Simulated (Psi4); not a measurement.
# C2H4N+ (SMILES CC#[NH+]) at CAM-B3LYP/def2-TZVP (sweep point 8)

What is the vertical electron affinity of C2H4N+ at CAM-B3LYP/def2-TZVP (sweep point 8)? 

The calculation is run with Psi4 1.11.

4 further runs of the same task are left out: 4 set aside as unsound or not needed.

### Step 1. The system as given

The species is C2H4N+ (7 atoms), meant as a singlet with charge +1. As SMILES, `CC#[NH+]`. The coordinates come from a GFN2-xTB relaxation.

Bond lengths: C1–C2 1.386 Å, C2–N3 1.148 Å, C1–H4 1.095 Å, C1–H5 1.095 Å, C1–H6 1.095 Å, N3–H7 1.002 Å. Angles: C1–C2–N3 179.8°, C2–C1–H4 110.0°, C2–C1–H5 110.2°, C2–C1–H6 110.2°, C2–N3–H7 179.6°, H4–C1–H5 108.8°, H4–C1–H6 108.8°, H5–C1–H6 108.8°.

### Step 2. A single-point energy at CAM-B3LYP/def2-TZVP (sweep point 8)

c2h4n.py

```python
import psi4

psi4.set_memory('1600 MB')
psi4.set_num_threads(1)
psi4.set_output_file('run.log', False)

mol = psi4.geometry("""
1 1
C     -1.29567182     0.98156154    -0.52487143
C      0.69526804    -0.51719914     0.28294869
N      2.34184310    -1.76477743     0.94637484
H     -2.82497048    -0.20656596    -1.25627103
H     -0.66518360     2.25816603    -2.02707142
H     -2.02257387     2.11114533     1.04985625
H      3.77128863    -2.86234926     1.52901520
units bohr
symmetry c1
""")

psi4.set_options(dict(basis='def2-TZVP', puream=True, scf_type='pk', dft_radial_points=250, dft_spherical_points=1202))

E, wfn = psi4.energy("CAM-B3LYP", return_wfn=True)
print(f'CAM-B3LYP energy: {E:.10f} Eh')
for k, v in sorted(psi4.core.scalar_variables().items()):
    print(f'{k:45s} {v:18.10f}')
```

On the command line:

```
python c2h4n.py
```

run.log:

```text
[...]
  Running in c1 symmetry.
[...]
  Nuclear repulsion =   66.184252600195038
[...]
  Multiplicity = 1
[...]
  Nalpha       = 11
  Nbeta        = 11
[...]
    Number of basis functions: 117
[...]
   @RKS iter   1:  -132.90960414002586   -1.69944e-01   4.94108e-03 ADIIS/DIIS
[...]
   @RKS iter   8:  -133.04180828098904   -2.27356e-08   1.60633e-07 DIIS
[...]
    Orbital Energies [Eh]
    ---------------------
    Doubly Occupied:
       1A    -14.713764     2A    -10.623311     3A    -10.507064
       4A     -1.317871     5A     -1.116189     6A     -0.986402
       7A     -0.816342     8A     -0.779360     9A     -0.779305
      10A     -0.684439    11A     -0.684416
[...]
  @RKS Final Energy:  -133.04180828098904
   => Energetics <=
    Nuclear Repulsion Energy =             66.1842526001950375
    One-Electron Energy =                -303.0736604115161299
    Two-Electron Energy =                 117.5579855527186623
    DFT Exchange-Correlation Energy =     -13.7103860223866043
    Empirical Dispersion Energy =           0.0000000000000000
    VV10 Nonlocal Energy =                  0.0000000000000000
    Total Energy =                       -133.0418082809890450
[...]
 Multipole Moments:
 ------------------------------------------------------------------------------------
     Multipole            Electronic (a.u.)      Nuclear  (a.u.)        Total (a.u.)
 ------------------------------------------------------------------------------------
 L = 1.  Multiply by 2.5417464519 to convert [e a0] to [Debye]
 Dipole X            :          2.1555692           -1.9917418            0.1638275
 Dipole Y            :         -1.6197879            1.4888568           -0.1309311
 Dipole Z            :          0.8736865           -0.8056220            0.0680645
 Magnitude           :                                                    0.2204885
[...]
```

Standard output:

```text
CAM-B3LYP energy: -133.0418082810 Eh
CURRENT ENERGY                                   -133.0418082810
CURRENT REFERENCE ENERGY                         -133.0418082810
DD SOLVATION ENERGY                                 0.0000000000
DFT FUNCTIONAL TOTAL ENERGY                      -133.0418082810
DFT TOTAL ENERGY                                 -133.0418082810
DFT VV10 ENERGY                                     0.0000000000
DFT XC ENERGY                                     -13.7103860224
GRID ELECTRONS ALPHA                               10.9999999992
GRID ELECTRONS BETA                                10.9999999992
GRID ELECTRONS TOTAL                               21.9999999983
NUCLEAR REPULSION ENERGY                           66.1842526002
ONE-ELECTRON ENERGY                              -303.0736604115
PCM POLARIZATION ENERGY                             0.0000000000
PE ENERGY                                           0.0000000000
SCF ITERATION ENERGY                             -133.0418082810
SCF ITERATIONS                                      8.0000000000
SCF TOTAL ENERGY                                 -133.0418082810
TWO-ELECTRON ENERGY                               117.5579855527
XC GRID RADIAL POINTS                             250.0000000000
XC GRID SPHERICAL POINTS                         1202.0000000000
XC GRID TOTAL POINTS                          1985586.0000000000
```

Run time: 1.7 min. Hardware: 1 thread of Intel Xeon Platinum 8259CL at 2.50GHz (Skylake/Cascade Lake), shared host; peak memory 1.1 GiB.

### Step 3. Doublet neutral C2H4N at the same level

calc.py

```python
import psi4

psi4.set_memory('1600 MB')
psi4.set_num_threads(1)
psi4.set_output_file('run.log', False)

mol = psi4.geometry("""
0 2
C     -1.29567182     0.98156154    -0.52487143
C      0.69526804    -0.51719914     0.28294869
N      2.34184310    -1.76477743     0.94637484
H     -2.82497048    -0.20656596    -1.25627103
H     -0.66518360     2.25816603    -2.02707142
H     -2.02257387     2.11114533     1.04985625
H      3.77128863    -2.86234926     1.52901520
units au
symmetry c1
""")

psi4.set_options({
    'reference': 'uks',
    'puream': True,
    'scf_type': 'pk',
    'dft_radial_points': 250,
    'dft_spherical_points': 1202,
    'maxiter': 100,
})

result = psi4.energy('cam-b3lyp/def2-TZVP')
print(f'cam-b3lyp/def2-TZVP energy: {result:.10f} Eh')
```

On the command line:

```
python calc.py
```

run.log:

```text
[...]
  Running in c1 symmetry.
[...]
  Nuclear repulsion =   66.184252600195038
[...]
  Multiplicity = 2
[...]
  Nalpha       = 12
  Nbeta        = 11
[...]
    Number of basis functions: 117
[...]
   @UKS iter   1:  -132.93095710033887   -1.91297e-01   6.60615e-03 DIIS/ADIIS
[...]
   @UKS iter   9:  -133.20107261239860   -8.28773e-08   5.40368e-07 DIIS
[...]
   @S^2 Observed:                7.541171175E-01
[...]
    Orbital Energies [Eh]
    ---------------------
    Alpha Occupied:
       1A    -14.377076     2A    -10.257857     3A    -10.257230
       4A     -1.003396     5A     -0.841646     6A     -0.690112
       7A     -0.549963     8A     -0.517341     9A     -0.512177
      10A     -0.419685    11A     -0.401947    12A     -0.113151
    Alpha Virtual:
      13A      0.073741    14A      0.075359    15A      0.094305
      16A      0.158496    17A      0.163226    18A      0.165570
      19A      0.224779    20A      0.264378    21A      0.265948
      22A      0.306660    23A      0.307384    24A      0.316998
      25A      0.438346    26A      0.467486    27A      0.477324
[...]
  @UKS Final Energy:  -133.20107261239860
   => Energetics <=
    Nuclear Repulsion Energy =             66.1842526001950375
    One-Electron Energy =                -309.6416094281546521
    Two-Electron Energy =                 124.1884824338201270
    DFT Exchange-Correlation Energy =     -13.9321982182591029
    Empirical Dispersion Energy =           0.0000000000000000
    VV10 Nonlocal Energy =                  0.0000000000000000
    Total Energy =                       -133.2010726123986046
[...]
 Multipole Moments:
 ------------------------------------------------------------------------------------
     Multipole            Electronic (a.u.)      Nuclear  (a.u.)        Total (a.u.)
 ------------------------------------------------------------------------------------
 L = 1.  Multiply by 2.5417464519 to convert [e a0] to [Debye]
 Dipole X            :          2.0772536           -1.9917418            0.0855118
 Dipole Y            :         -1.6487949            1.4888568           -0.1599381
 Dipole Z            :          0.8625194           -0.8056220            0.0568974
 Magnitude           :                                                    0.1900784
[...]
```

On the terminal:

```text
cam-b3lyp/def2-TZVP energy: -133.2010726124 Eh
```

Run time: 3 min. Hardware: 1 thread of Intel Xeon Platinum 8259CL at 2.50GHz (Skylake/Cascade Lake), shared host; peak memory 1.1 GiB.

### Step 4. What came out

Level: CAM-B3LYP/def2-TZVP (sweep point 8).

| quantity | value |
| --- | --- |
| singlet C2H4N+: total energy | -133.04181 Eh |
| singlet C2H4N+: HOMO energy | -18.62 eV |
| singlet C2H4N+: LUMO energy | -5.59 eV |
| singlet C2H4N+: HOMO–LUMO gap | 13.04 eV |
| doublet neutral C2H4N: total energy | -133.20107 Eh |
| doublet neutral C2H4N: dipole moment | 0.48 D |
| doublet neutral C2H4N: HOMO energy (highest over α and β) | -3.08 eV |
| doublet neutral C2H4N: LUMO energy (lowest over α and β) | 2.01 eV |
| doublet neutral C2H4N: ⟨S²⟩ | 0.754 |
| vertical electron affinity (to the doublet neutral) | 4.334 eV |

What this shows: At fixed nuclei the extra electron is bound by 4.33 eV (418 kJ/mol).
